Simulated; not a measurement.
Solid ammonia, treated with PBEsol (PAW).

Run with plane-wave cutoff 520 eV, 8×8×8 k mesh, Fermi–Dirac smearing 0.01 eV, scalar-relativistic PAW data made under PBE.

On both sides of the equilibrium volume: at 7.503 Å³/atom the pressure is 0.15 GPa and the direct gap at Γ 4.419 eV; at 7.809 Å³/atom they are -0.20 GPa and 4.337 eV. The fitted bulk modulus is 9.14 GPa.

**Question.** Work out the volume deformation potential of this gap and its pressure coefficient, in two ways.

**Answer.** a_V = dE_g/d ln V = (4.337 − 4.419)/ln(7.809/7.503) = -2.05 eV. Since dP = −B d ln V, dE_g/dP = −a_V/B = 224 meV/GPa. Straight from the pressures: (4.419 − 4.337)/(0.15 − (-0.20)) = 234 meV/GPa. At this level and over this range the gap at Γ widens under pressure.

Note: the cell comes from a level without a dispersion term, which matters for the spacing of layers, chains or molecules; the bulk modulus comes from volumes at which shape and atoms were relaxed.
